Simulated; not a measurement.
in.yaml

```yaml
crystal:
  periodic: [false, false, false]
  atoms:
    - {symbol: Ge, position_ang: [0.002309, -0.354179, 1.843650]}
    - {symbol: N, position_ang: [0.002231, -0.190214, 0.011090]}
    - {symbol: Ge, position_ang: [0.049440, -0.311012, -1.852937]}
    - {symbol: H, position_ang: [-0.053981, 0.855405, -0.001803]}
basis:
  gaussian: {orbitals: cc-pVDZ}
magnetization: {spin_polarized: false}
correlation: {method: mp2, electrons: outside_noble_gas}
```

```sh
$ dft run in.yaml --threads 1 --pin off --events-out ev --progress --plain --max-ram 2393MiB
```

Output:

```
839 factors; integrals over basis functions are off by at most 1.6e-3 eV
mean field evaluation 1: about -114437.7256 eV, gradient 2.9e1 eV
mean field evaluation 2: about -114437.7309 eV, gradient 2.9e1 eV
mean field evaluation 4: about -114439.6588 eV, gradient 2.4e0 eV
mean field evaluation 8: about -114439.6840 eV, gradient 8.5e-2 eV
mean field evaluation 16: about -114439.6831 eV, gradient 1.2e0 eV
mean field evaluation 32: about -114439.7115 eV, gradient 6.4e-9 eV
mean field evaluation 64: about -114439.7114 eV, gradient 1.8e-2 eV
mean field evaluation 96: about -114439.5412 eV, gradient 4.1e0 eV
mean field -114439.71152475 eV, -4205.5818285122 hartree, gradient 5.6e-8 eV, S^2 0.000000; 7 other end points of the search recorded, 0 dependent functions left out; unrestricted orbitals would lower it
unrestricted determinant -114441.78045283 eV, -4205.6578602166 hartree, S^2 1.0090
29 core orbitals not correlated: weight in the atoms' cores, before any rotation towards them, 0.998 or more for the frozen orbitals, at most 0.004 for the correlated occupied ones
reference -114439.71152475 eV, -4205.5818285122 hartree; 7, 7 occupied and 37, 37 virtual orbitals, 839 factors
second order -9.23810173 eV of doubles, -0.00000000 eV of singles
Total energy: -114448.94962648 eV, -4205.9213224889 hartree
```

Ran on 1 thread of Arm Neoverse V1, shared host: 14 s wall, 0.2 GiB peak host memory.
